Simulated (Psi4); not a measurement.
# TPSS/cc-pVDZ run of C3HF3 (3,3,3-trifluoroprop-1-yne)

What is the vertical ionisation energy of C3HF3 (3,3,3-trifluoroprop-1-yne) at TPSS/cc-pVDZ? 

Program for the calculation: Psi4 1.11.

4 further runs of the same task are left out: 4 that didn't finish. Runs told in other sessions of the task aren't counted.

## Step 1: The system as given

C3HF3 has 7 atoms, charge 0, and is taken as a singlet. As SMILES, `C#CC(F)(F)F`. The coordinates come from a PBE0-D4/def2-TZVP relaxation.

Bond lengths: C1–C2 1.195 Å, C2–C3 1.461 Å, C3–F4 1.335 Å, C3–F5 1.335 Å, C3–F6 1.335 Å, C1–H7 1.066 Å. Angles: C1–C2–C3 180.0°, C2–C3–F4 111.2°, C2–C3–F5 111.2°, C2–C3–F6 111.2°, F4–C3–F5 107.7°, F4–C3–F6 107.7°, F5–C3–F6 107.7°, C2–C1–H7 180.0°.

## Step 2: Energy and forces at TPSS/cc-pVDZ

File job.py:

```python
import psi4

psi4.set_memory('2200 MB')
psi4.set_num_threads(1)
psi4.core.set_output_file('run.log', False)

geom = psi4.geometry("""
0 1
C      2.34348716    -2.31361059     0.10746872
C      0.73672863    -0.72728000     0.03369382
C     -1.22732043     1.21167349    -0.05629494
F     -3.45785866     0.22174046    -0.69609952
F     -0.66833944     2.99863631    -1.74712739
F     -1.50229447     2.33628731     2.18518480
H      3.77561611    -3.72744699     0.17317450
units bohr
symmetry c1
""")

psi4.set_options({
    'basis': 'cc-pVDZ',
    'puream': True,
    'e_convergence': 1e-09,
    'd_convergence': 1e-08,
    'scf_type': 'pk',
    'dft_radial_points': 99,
    'dft_spherical_points': 590,
})

result, w = psi4.gradient('tpss', molecule=geom, return_wfn=True)
psi4.oeprop(w, 'WIBERG_LOWDIN_INDICES', 'QUADRUPOLE', 'MULLIKEN_CHARGES', title='TPSS')
print('gradient / Eh bohr^-1')
print(result.np.round(6))
print(f'energy = {w.energy():.10f} Eh')
```

Run with:

```
$ python job.py
```

run.log:

```text
[...]
  Running in c1 symmetry.
[...]
  Nuclear repulsion =  231.021486260133770
[...]
  Multiplicity = 1
[...]
  Nalpha       = 23
  Nbeta        = 23
[...]
    Number of basis functions: 89
[...]
   @RKS iter   1:  -414.22447810461830   -1.39967e-01   7.09819e-03 ADIIS/DIIS
[...]
   @RKS iter  11:  -414.43225347418900   -2.61480e-12   2.02558e-09 DIIS
[...]
  @RKS Final Energy:  -414.43225347418900
   => Energetics <=
    Nuclear Repulsion Energy =            231.0214862601337700
    One-Electron Energy =               -1030.6377503562168840
    Two-Electron Energy =                 433.2716018293854177
    DFT Exchange-Correlation Energy =     -48.0875912074912719
    Empirical Dispersion Energy =           0.0000000000000000
    VV10 Nonlocal Energy =                  0.0000000000000000
    Total Energy =                       -414.4322534741889967
[...]
  -Total Gradient:
     Atom            X                  Y                   Z
    ------   -----------------  -----------------  -----------------
       1       -0.024633183387     0.024318118966    -0.001129694500
       2        0.025330382933    -0.025006867700     0.001162302890
       3       -0.012204456789     0.012045141304    -0.000558361617
       4        0.019777971556     0.009194536580     0.005765928971
       5       -0.005307748940    -0.015783322064     0.015196840604
       6        0.002176061675    -0.009812038762    -0.020190819215
       7       -0.005141431754     0.005076607237    -0.000235975433
[...]
 Multipole Moments:
 ------------------------------------------------------------------------------------
     Multipole            Electronic (a.u.)      Nuclear  (a.u.)        Total (a.u.)
 ------------------------------------------------------------------------------------
 L = 1.  Multiply by 2.5417464519 to convert [e a0] to [Debye]
 Dipole X            :         -3.2578509            3.8209523            0.5631013
 Dipole Y            :          3.2162852           -3.7721937           -0.5559085
 Dipole Z            :         -0.1493768            0.1752039            0.0258271
 Magnitude           :                                                    0.7916972
 L = 2.  Multiply by 1.3450342976 to convert [e a0^2] to [Debye ang]
 Quadrupole XX       :       -184.8040612          163.9570666          -20.8469946
 Quadrupole XY       :         85.0055199          -88.1313959           -3.1258761
[...]
  Mulliken Charges: (a.u.)
   Center  Symbol    Alpha    Beta     Spin     Total
       1     C     3.16217  3.16217  0.00000 -0.32435
       2     C     2.84973  2.84973  0.00000  0.30055
       3     C     2.78386  2.78386  0.00000  0.43228
       4     F     4.56898  4.56898  0.00000 -0.13795
       5     F     4.56898  4.56898  0.00000 -0.13795
       6     F     4.56897  4.56897  0.00000 -0.13795
       7     H     0.49731  0.49731  0.00000  0.00538
   Total alpha = 23.00000, Total beta = 23.00000, Total charge = -0.00000
  Wiberg Bond Indices using Orthogonal Lowdin Orbitals:
[...]
```

On the terminal:

```text
gradient / Eh bohr^-1
[[-0.024633  0.024318 -0.00113 ]
 [ 0.02533  -0.025007  0.001162]
 [-0.012204  0.012045 -0.000558]
 [ 0.019778  0.009195  0.005766]
 [-0.005308 -0.015783  0.015197]
 [ 0.002176 -0.009812 -0.020191]
 [-0.005141  0.005077 -0.000236]]
energy = -414.4322534742 Eh
```

Run time: 43 s. Hardware: 1 thread of Intel Xeon Platinum 8488C (Sapphire Rapids), shared host; peak memory 1.4 GiB.

## Step 3: The doublet cation, same level

File c3hf3.inp:

```
memory 2.2 GB

molecule mol {
  1 2
  C      2.34348716    -2.31361059     0.10746872
  C      0.73672863    -0.72728000     0.03369382
  C     -1.22732043     1.21167349    -0.05629494
  F     -3.45785866     0.22174046    -0.69609952
  F     -0.66833944     2.99863631    -1.74712739
  F     -1.50229447     2.33628731     2.18518480
  H      3.77561611    -3.72744699     0.17317450
  units au
  symmetry c1
}

set {
  basis                cc-pVDZ
  reference            uks
  puream               true
  e_convergence        1e-09
  d_convergence        1e-08
  scf_type             pk
  dft_radial_points    99
  dft_spherical_points 590
  maxiter              100
}

e_tot, wfn = gradient("tpss", return_wfn=True)
oeprop(wfn, "MULLIKEN_CHARGES", "DIPOLE", "LOWDIN_CHARGES")
```

Run with:

```
$ psi4 c3hf3.inp c3hf3.out -n 1
```

c3hf3.out, cut to the lines that bear on the results:

```text
[...]
  Running in c1 symmetry.
[...]
  Nuclear repulsion =  231.021486260133770
[...]
  Multiplicity = 2
[...]
  Nalpha       = 23
  Nbeta        = 22
[...]
    Number of basis functions: 89
[...]
   @UKS iter   1:  -413.71056473810046    3.73946e-01   6.70913e-03 ADIIS/DIIS
[...]
   @UKS iter  32:  -414.00924324739185   -4.16094e-11   5.88385e-09 DIIS
[...]
   @S^2 Observed:                7.520811893E-01
[...]
  @UKS Final Energy:  -414.00924324739185
   => Energetics <=
    Nuclear Repulsion Energy =            231.0214862601337700
    One-Electron Energy =               -1018.7039246043013918
    Two-Electron Energy =                 421.3814983007118826
    DFT Exchange-Correlation Energy =     -47.7083032039361044
    Empirical Dispersion Energy =           0.0000000000000000
    VV10 Nonlocal Energy =                  0.0000000000000000
    Total Energy =                       -414.0092432473918507
  UHF NO Occupations:
  HONO-2 :   21  A 1.9997508
  HONO-1 :   22  A 1.9995700
[...]
  -Total Gradient:
     Atom            X                  Y                   Z
    ------   -----------------  -----------------  -----------------
       1       -0.074804128396     0.073879240701    -0.003361697713
       2        0.077643059144    -0.077812087366     0.000478378482
       3        0.028894655119    -0.024854674693     0.011103833627
       4        0.001578925872     0.013054418329     0.001639886441
       5       -0.011491941297     0.000028516170     0.006538561010
       6       -0.009212741405     0.003343459856    -0.015662627425
       7       -0.012609706055     0.012393319434    -0.000726584626
[...]
 Multipole Moments:
 ------------------------------------------------------------------------------------
     Multipole            Electronic (a.u.)      Nuclear  (a.u.)        Total (a.u.)
 ------------------------------------------------------------------------------------
[...]
```

It took 2.2 min on 1 thread of Intel Xeon Platinum 8488C (Sapphire Rapids), shared host; peak memory 1.4 GiB.

## Step 4: Outcome

Level: TPSS/cc-pVDZ.

```
                                          quantity          value
                       singlet C3HF3: total energy  -414.43225 Eh
                      singlet C3HF3: dipole moment         2.01 D
                        singlet C3HF3: HOMO energy       -7.74 eV
                        singlet C3HF3: LUMO energy       -0.74 eV
                      singlet C3HF3: HOMO–LUMO gap        7.00 eV
           singlet C3HF3: largest force on an atom     1.831 eV/Å
                      doublet cation: total energy  -414.00924 Eh
doublet cation: HOMO energy (highest over α and β)      -15.57 eV
 doublet cation: LUMO energy (lowest over α and β)      -15.13 eV
                              doublet cation: ⟨S²⟩          0.752
          doublet cation: largest force on an atom     5.653 eV/Å
vertical ionisation energy (to the doublet cation)      11.511 eV
```

**Reading.** Removing an electron at fixed nuclei costs 11.51 eV (1111 kJ/mol). The largest force (singlet C3HF3) is 1.83 eV/Å: the shape isn't a stationary point for this species at this level. The negative HOMO energy of the first species, 7.74 eV, lies 3.78 eV below that difference. Mulliken charges (doublet cation) run from -0.05 on F5 to +0.48 on C3.
